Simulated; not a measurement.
A run for the program: U-CCSD(T)/6-31G on LiCl, a point of a bond scan (R = 1.613 Å).

Input:
```yaml
crystal:
  periodic: [false, false, false]
  atoms:
    - {symbol: Li, position_ang: [-0.00000000, -0.00000000, -1.71432359]}
    - {symbol: Cl, position_ang: [0.00000000, 0.00000000, -0.10084257]}
basis:
  gaussian:
    orbitals: 6-31G
correlation: {method: ccsd_t, electrons: outside_noble_gas}
scf: {omitted_lower_state_checks: [cluster_reference]}
magnetization: {spin_polarized: true, initial_magnetization: 0}
```

Output:

```
WARN dft: RAYON_NUM_THREADS=1 ignored (pool sized by the plan → 1); use --threads N
Functional definition: HF
these checks for a lower state are left out or cut short: cluster_reference
integrals: 0.00 GiB planned
266 factors; integrals over basis functions are off by at most 8.1e-5 eV
mean field: 0.05 GiB planned
mean field evaluation 1: about -12704.7376 eV, gradient 1.1e1 eV
mean field evaluation 2: about -12704.8338 eV, gradient 1.1e1 eV
mean field evaluation 4: about -12705.7288 eV, gradient 3.7e-1 eV
mean field evaluation 8: about -12705.7414 eV, gradient 4.0e-4 eV
mean field -12705.74137450 eV, -466.9273832519 hartree, gradient 2.8e-6 eV, S^2 0.000000; 0 other end points of the search recorded, 0 dependent functions left out
6 core orbitals not correlated
reference -12705.74137450 eV, -466.9273832519 hartree; 4, 4 occupied and 12, 12 virtual orbitals, 266 factors
second order -1.17769457 eV of doubles, -0.00000000 eV of singles
coupled cluster: 0.05 GiB planned
cycle   1  -1.28325410 eV  change   -1.1e-1 eV  update   3.8e-2
cycle   2  -1.32692710 eV  change   -4.4e-2 eV  update   1.1e-2
cycle   3  -1.33470637 eV  change   -7.8e-3 eV  update   4.6e-3
cycle   4  -1.33459175 eV  change    1.1e-4 eV  update   1.1e-3
cycle   5  -1.33427110 eV  change    3.2e-4 eV  update   3.7e-4
cycle   6  -1.33420437 eV  change    6.7e-5 eV  update   1.5e-4
cycle   7  -1.33421473 eV  change   -1.0e-5 eV  update   4.0e-5
cycle   8  -1.33421798 eV  change   -3.2e-6 eV  update   1.4e-5
cycle   9  -1.33422025 eV  change   -2.3e-6 eV  update   2.2e-6
perturbative correction -0.01931372 eV, -0.0007097660 hartree
Total energy: -12707.09490846 eV, -466.9771247078 hartree
Checks for a lower state left out: cluster_reference
```

The calculation finished and met its thresholds.

Cost: roughly 0.19 core-seconds.
